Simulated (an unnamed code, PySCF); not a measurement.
Stretching the C1–C2 bond in C2H6 (SMILES CC) (multiplicity 1 held, fragments rigid). Energies count from the point at 1.526 Å.
Geometry at that point (charge 0, multiplicity 1):
```xyz
8

C     -0.7587     0.0812    -0.0131
C      0.7587    -0.0812     0.0131
H     -1.2187    -0.6010    -0.7308
H     -1.0444     1.0969    -0.2942
H     -1.1970    -0.1254     0.9654
H      1.0444    -1.0969     0.2942
H      1.2187     0.6010     0.7308
H      1.1970     0.1254    -0.9654
```

R- and RO- levels are restricted; in cc, def2 and unpolarised 6-31G sets they are followed outwards from rest. Active spaces are followed from a long bond inwards. Curves can end on different states.

Cores are frozen in the correlated methods. Rows in 3-21G carry no dispersion term and start afresh at each structure.

The values were computed with the unnamed code with Gaussian orbitals; PySCF for 3-21G rows. Each number belongs to the level named beside it.

Energies in eV.

```tsv
R (Å)	R-HF/3-21G	R-PBE/cc-pVTZ	CASSCF(2,2)/cc-pVTZ	FIC-MRCISD+Q on CASSCF(2,2)/cc-pVTZ
1.221	2.59	2.29	2.58	2.39
1.374	0.51	0.44	0.54	0.45
1.526	0.00	0.00	0.00	0.00
1.679	0.23	0.23	0.18	0.25
1.831	0.80	0.76	0.68	0.81
2.060	1.94	1.71	1.58	1.81
2.289	3.14	2.64	2.41	2.73
2.671	4.94	3.89	3.40	3.86
3.052	6.37	4.78	3.90	4.47
3.510	7.71	5.45	4.12	4.75
4.121	8.96	5.94	4.20	4.85
4.884	9.77	6.21	4.21	4.87
```

Doubts at one or more of the structures used: a restricted determinant that unrestricted orbitals would lower (R-HF/3-21G, R-PBE/cc-pVTZ).
